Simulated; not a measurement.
Input:
A basis named .json is the Basis Set Exchange file of that set.

Input:
```yaml
crystal:
  periodic: [false, false, false]
  atoms:
    - {symbol: C, position_ang: [0.01909113, 0.15267994, -1.32752912]}
    - {symbol: Cl, position_ang: [-0.01118660, 0.00667210, 0.64763898]}
    - {symbol: H, position_ang: [0.90111306, -0.49482969, -1.50763755]}
    - {symbol: H, position_ang: [-0.82548774, -0.53467571, -1.53705043]}
basis:
  gaussian:
    orbitals: def2-QZVPP.json
hamiltonian:
  xc: {name: PBE0}
total_charge: -1
```

Q: Which total energy does the run end on?

A: -499.30159 Eh (PBE0/def2-QZVPP). The basis has 187 functions.

It need not be the lowest isomer of its formula. Whether it binds its extra electron was not tested at this geometry.
